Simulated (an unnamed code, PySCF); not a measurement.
Pair of molecules: H2S (SMILES S) (first 3 atoms) with H2S (SMILES S); geometry from B3LYP-D3(BJ)/def2-TZVP, rigid monomers moved along the line of their centres of mass till S1···H5 is 2.44 Å.
(charge 0, multiplicity 1):
```tsv
atom	x (Å)	y (Å)	z (Å)
S	-0.5316	-0.1702	-0.0467
H	0.1357	0.9816	-0.2242
H	0.5117	-0.9104	-0.4554
S	0.9854	-0.4252	3.4054
H	0.3316	-0.3335	2.2308
H	-0.0951	-0.9030	4.0425
```

Interaction energies are E(AB) − E(A) − E(B) at the monomers' geometry in the complex; basis-set methods are counterpoise corrected. Rows marked so take none.

Frozen-core correlation. CBS(a, b) extrapolates the correlation energy as X⁻³ and adds the Hartree–Fock energy of set b. Rows in 6-31G* carry no dispersion term and start afresh at each structure (6-31G* with six Cartesian d functions).

Codes used: unnamed code (Gaussian orbitals); PySCF for 6-31G* rows. Values without a source in brackets are computed.

Problem. Predict the interaction energy from CCSD(T)/aug-cc-pV(D+d)Z.

Solution. 0.0 kcal/mol

Problem. Estimate the interaction energy that B3LYP/6-31G* (no counterpoise) returns for this input.

Solution. -0.5 kcal/mol

Problem. Predict the interaction energy from MP2/CBS(aug-cc-pV(T+d)Z, aug-cc-pV(Q+d)Z) + ΔCCSD(T)/aug-cc-pV(T+d)Z.

Solution. -1.0 kcal/mol

The unnamed code is an electronic-structure program.
